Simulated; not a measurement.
# Spinel ZnGa₂O₄: band gap by level of theory

No measured gap is used here.

```csv
level (code),value (eV),cell (Å³/atom)
LDA+SOC,2.53 (indirect),10.34
BLYP,2.72 (indirect),10.34
RPBE,2.71 (indirect),10.34
PBE-D3(BJ),2.47,10.57
PBE-D4,2.51,10.50
r²SCAN+SOC,3.21 (indirect),10.34
CAM-B3LYP,7.53 (indirect),10.34
HSE06+SOC,4.37 (indirect),10.34
LC-ωPBE,9.83 (indirect),10.34
PBE0,5.10 (indirect),10.34
Hartree–Fock,13.44 (indirect),10.34
```

Computed values are for a static lattice. Levels without +SOC have no spin–orbit coupling; where heavier elements are present it shifts gaps, mostly down, and can invert bands.  PBE-D3(BJ), PBE-D4: the gap is read on the k mesh or supercell of the run alone and can be too large. Values are at the measured cell (atoms relaxed with PBEsol); PBE-D3(BJ) at the level's own equilibrium cell; PBE-D4 at the level's own relaxed cell; PBE0 at the level's own relaxed cell. CAM-B3LYP, HSE06+SOC, LC-ωPBE and Hartree–Fock are at the same measured cell as LDA+SOC. Cutoffs and k meshes differ between the levels. The program's density-functional and Hartree–Fock values are scalar-relativistic unless marked +SOC, with PAW data made under PBE.

The program is a code for electronic structure.
